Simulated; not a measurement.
**Rock-salt SrTe**

All values below come from LDA (plane waves, PAW).

Numerical settings: plane-wave cutoff 520 eV, 10×10×10 k mesh, perturbation theory, scalar-relativistic PAW data made under PBE.

Cell (relaxed at this level):

```yaml
crystal:
  lattice:
    - [0.00000, 3.26289, 3.26289]
    - [3.26289, 0.00000, 3.26289]
    - [3.26289, 3.26289, 0.00000]
  atoms:
    - { symbol: Sr, position: [0.00000, 0.00000, 0.00000] }
    - { symbol: Te, position: [0.50000, 0.50000, 0.50000] }
```

```json
{
 "zone-centre TO phonon frequency": "125 cm⁻¹",
 "LO(Γ) frequency": "167 cm⁻¹"
}
```

Spin–orbit coupling is not included.

Cost on a shared machine: very roughly 5 core-minutes.
